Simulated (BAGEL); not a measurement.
# B3LYP/def2-SVP (density fitting with qzvpp-jkfit) run of C4H4O (SMILES C#COC=C)

Aim: the energy change on altering one bond length of C4H4O at B3LYP/def2-SVP (density fitting with qzvpp-jkfit), from 2 runs. 

The calculation is run with BAGEL 1.2.2.

## Step 1: The system as given

C4H4O: 9 atoms, total charge 0, spin state singlet. As SMILES, `C#COC=C`. The coordinates come from a PBE0-D4/def2-TZVP relaxation. This is one conformer, not always the lowest.

Bond lengths: C1–C2 1.198 Å, C2–O3 1.295 Å, O3–C4 1.383 Å, C4–C5 1.318 Å, C1–H6 1.063 Å, C4–H7 1.084 Å, C5–H8 1.082 Å, C5–H9 1.080 Å. Angles: C1–C2–O3 177.9°, C2–O3–C4 117.3°, O3–C4–C5 120.4°, C2–C1–H6 179.7°, O3–C4–H7 114.1°, C5–C4–H7 125.5°, C4–C5–H8 121.6°, C4–C5–H9 119.2°, H8–C5–H9 119.1°.

## Step 2: The energy at B3LYP/def2-SVP (density fitting with qzvpp-jkfit)

Input file calc.json:

```json
{ "bagel": [

{
  "title": "molecule",
  "basis": "svp",
  "df_basis": "qzvpp-jkfit",
  "angstrom": true,
  "geometry": [
    { "atom": "C", "xyz": [    1.514700,    2.174000,   -0.090400 ] },
    { "atom": "C", "xyz": [    0.605800,    1.410700,    0.070500 ] },
    { "atom": "O", "xyz": [   -0.403600,    0.621700,    0.260600 ] },
    { "atom": "C", "xyz": [   -0.232700,   -0.713300,   -0.056700 ] },
    { "atom": "C", "xyz": [   -1.219300,   -1.570600,    0.111800 ] },
    { "atom": "H", "xyz": [    2.317400,    2.855900,   -0.231000 ] },
    { "atom": "H", "xyz": [    0.752500,   -0.955300,   -0.438200 ] },
    { "atom": "H", "xyz": [   -2.181200,   -1.260000,    0.498700 ] },
    { "atom": "H", "xyz": [   -1.065200,   -2.609300,   -0.142200 ] }
  ]
},
{
  "title": "ks",
  "xc_func": "b3lyp"
},
{
  "title": "print",
  "file": "orbitals.molden",
  "orbitals": true
}

]}
```

Command:

```console
$ BAGEL_NUM_THREADS=1 BAGEL calc.json > calc.out
```

What it wrote:

```text
* using 1 threads per process

  ===============================================================
  ===============================================================

  *** Geometry ***

  { "atom" : "C", "xyz" : [      2.862368,      4.108265,     -0.170831 ] },
  { "atom" : "C", "xyz" : [      1.144796,      2.665837,      0.133226 ] },
  { "atom" : "O", "xyz" : [     -0.762693,      1.174843,      0.492463 ] },
  { "atom" : "C", "xyz" : [     -0.439739,     -1.347942,     -0.107147 ] },
  { "atom" : "C", "xyz" : [     -2.304143,     -2.968004,      0.211271 ] },
  { "atom" : "H", "xyz" : [      4.379251,      5.396869,     -0.436527 ] },
  { "atom" : "H", "xyz" : [      1.422019,     -1.805255,     -0.828078 ] },
  { "atom" : "H", "xyz" : [     -4.121871,     -2.381055,      0.942406 ] },
  { "atom" : "H", "xyz" : [     -2.012936,     -4.930862,     -0.268719 ] },

  Number of auxiliary basis functions:      449

  Since a DF basis is specified, we compute 2- and 3-index integrals:
    o Being stored without compression. Storage requirement is 0.029 GB

  Number of basis functions:       90
  Number of electrons      :       36

    * METHOD: MOLECULE                             0.18

  *** Kohn-Sham DFT ***

    * Removing 15943 points whose weight is below 1.00e-10
    * Grid points: 118211

  === Nuclear Repulsion ===
   144.0473498565

       - DIIS with orbital gradients will be used.

  === KS iteration (b3lyp / svp) ===
      0       -191.98047494          0.13971567           0.32
      1       -176.24276504          0.15746938           0.30
      2       -172.43918215          0.21473350           0.31
      3       -209.25032068          0.13964404           0.31
      4       -220.08538177          0.10066240           0.31
      5       -214.38320195          0.10422819           0.30
      6       -223.78145204          0.07461453           0.31
      7       -217.30967819          0.12667848           0.31
      8       -229.31291023          0.02881744           0.31
      9       -229.49869692          0.02344707           0.30
     10       -229.74280521          0.00548276           0.30
     11       -229.75634640          0.00164938           0.31
     12       -229.75598076          0.00188737           0.31
     13       -229.75790640          0.00021957           0.31
     14       -229.75792313          0.00012770           0.31
     15       -229.75792834          0.00007549           0.31
     16       -229.75793090          0.00002750           0.30
     17       -229.75793109          0.00001807           0.30
     18       -229.75793125          0.00000330           0.30
     19       -229.75793125          0.00000190           0.31
     20       -229.75793125          0.00000049           0.31
     21       -229.75793125          0.00000034           0.31
     22       -229.75793125          0.00000029           0.32
     23       -229.75793125          0.00000010           0.31
     24       -229.75793125          0.00000004           0.31
     25       -229.75793125          0.00000001           0.31
     26       -229.75793125          0.00000001           0.32
    * SCF iteration converged.

    * Permanent dipole moment:
           (   -0.138958,     0.502296,     0.144761) a.u.

    * METHOD: KS                                   8.89

    * METHOD: PRINT                                0.01

  ===============================================================
```

Run time: 9.3 s. Hardware: 1 thread of Arm Neoverse V2, shared host; peak memory 0.47 GiB.

## Step 3: The distorted shape

Input file input.json:

```json
{ "bagel": [

{
  "title": "molecule",
  "basis": "svp",
  "df_basis": "qzvpp-jkfit",
  "angstrom": "true",
  "geometry": [
    { "atom": "C", "xyz": [       2.698638,       3.202776,      -0.292603 ] },
    { "atom": "C", "xyz": [       1.789738,       2.439476,      -0.131703 ] },
    { "atom": "O", "xyz": [       0.780338,       1.650476,       0.058397 ] },
    { "atom": "C", "xyz": [       0.951238,       0.315476,      -0.258903 ] },
    { "atom": "C", "xyz": [      -1.219300,      -1.570600,       0.111800 ] },
    { "atom": "H", "xyz": [       3.501338,       3.884676,      -0.433203 ] },
    { "atom": "H", "xyz": [       1.936438,       0.073476,      -0.640403 ] },
    { "atom": "H", "xyz": [      -2.181200,      -1.260000,       0.498700 ] },
    { "atom": "H", "xyz": [      -1.065200,      -2.609300,      -0.142200 ] }
  ]
},

{ "title": "ks", "xc_func": "b3lyp" },

{ "title": "print", "file": "orbitals.molden", "orbitals": "true" }

]}
```

Command:

```console
$ BAGEL_NUM_THREADS=1 BAGEL input.json > input.out
```

What it wrote:

```text
* using 1 threads per process

  ===============================================================
  ===============================================================

  *** Geometry ***

  { "atom" : "C", "xyz" : [      5.099687,      6.052369,     -0.552940 ] },
  { "atom" : "C", "xyz" : [      3.382115,      4.609942,     -0.248883 ] },
  { "atom" : "O", "xyz" : [      1.474625,      3.118948,      0.110354 ] },
  { "atom" : "C", "xyz" : [      1.797579,      0.596163,     -0.489256 ] },
  { "atom" : "C", "xyz" : [     -2.304143,     -2.968004,      0.211271 ] },
  { "atom" : "H", "xyz" : [      6.616570,      7.340974,     -0.818635 ] },
  { "atom" : "H", "xyz" : [      3.659337,      0.138850,     -1.210186 ] },
  { "atom" : "H", "xyz" : [     -4.121871,     -2.381055,      0.942406 ] },
  { "atom" : "H", "xyz" : [     -2.012936,     -4.930862,     -0.268719 ] },

  Number of auxiliary basis functions:      449

  Since a DF basis is specified, we compute 2- and 3-index integrals:
    o Being stored without compression. Storage requirement is 0.029 GB

  Number of basis functions:       90
  Number of electrons      :       36

    * METHOD: MOLECULE                             0.17

  *** Kohn-Sham DFT ***

    * Removing 13896 points whose weight is below 1.00e-10
    * Grid points: 120258

  === Nuclear Repulsion ===
   125.5054010485

       - DIIS with orbital gradients will be used.

  === KS iteration (b3lyp / svp) ===
      0       -177.25409863          0.15521816           0.33
      1       -117.98356641          0.13431752           0.32
      2       -141.93259278          0.20735779           0.32
      3       -204.91234272          0.10944924           0.32
      4       -216.10989119          0.05412558           0.32
      5       -197.95431620          0.08544386           0.32
      6       -227.94701672          0.03629336           0.32
      7       -227.71392340          0.03750567           0.32
      8       -229.31008654          0.01302886           0.32
      9       -229.40153328          0.00682022           0.33
     10       -229.40267871          0.00678734           0.32
     11       -229.43040554          0.00093899           0.31
     12       -229.43105541          0.00023308           0.32
     13       -229.43108502          0.00013511           0.31
     14       -229.43109535          0.00004313           0.32
     15       -229.43109615          0.00001209           0.32
     16       -229.43109618          0.00000945           0.33
     17       -229.43109623          0.00000144           0.33
     18       -229.43109623          0.00000029           0.33
     19       -229.43109623          0.00000020           0.32
     20       -229.43109623          0.00000010           0.32
     21       -229.43109623          0.00000002           0.32
     22       -229.43109623          0.00000001           0.32
     23       -229.43109623          0.00000001           0.32
     24       -229.43109623          0.00000001           0.32
    * SCF iteration converged.

    * Permanent dipole moment:
           (   -0.260558,     0.159639,     0.119609) a.u.

    * METHOD: KS                                   8.54

    * METHOD: PRINT                                0.01

  ===============================================================
```

It took 9 s on 1 thread of Arm Neoverse V2, shared host; peak memory 0.48 GiB.

## Step 4: Summary of results

Level: B3LYP/def2-SVP (density fitting with qzvpp-jkfit).

```
                                                         quantity          value
                                        first shape: total energy  -229.75793 Eh
                                       first shape: dipole moment         1.37 D
                                         first shape: HOMO energy       -6.61 eV
                                         first shape: LUMO energy        0.02 eV
                                       first shape: HOMO–LUMO gap        6.63 eV
                                    distorted shape: total energy  -229.43110 Eh
                                   distorted shape: dipole moment         0.83 D
                                     distorted shape: HOMO energy       -4.37 eV
                                     distorted shape: LUMO energy       -2.95 eV
                                   distorted shape: HOMO–LUMO gap        1.43 eV
energy change with the C4–C5 bond stretched from 1.318 to 2.899 Å       8.894 eV
```

In words: One bond (distorted shape) is far stretched, which a spin-restricted single reference describes badly; a broken-symmetry solution may lie lower. With the C4–C5 bond stretched from 1.318 to 2.899 Å the energy rises by 8.89 eV (858 kJ/mol). The first shape isn't relaxed at this level, so the change isn't measured from a minimum. A restricted reference can't describe the breaking bond well at this length.
